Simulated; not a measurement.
## How the elastic constant C12 of rock-salt YN moves with the method

No measured value is used here.

```tsv
level (code)	value (GPa)	cell (Å³/atom)
LDA	85.7	14.00
PBE	82.0	14.76
PBEsol	82.7	14.32
r²SCAN	86.5	14.67
```

LDA, PBEsol: the solid has no gap at this level, which affects its response. Each level is taken at its own relaxed cell. Cutoffs and k meshes differ between the levels. The program's density-functional and Hartree–Fock values are scalar-relativistic unless marked +SOC, with PAW data made under PBE.

The program is a code for electronic structure.
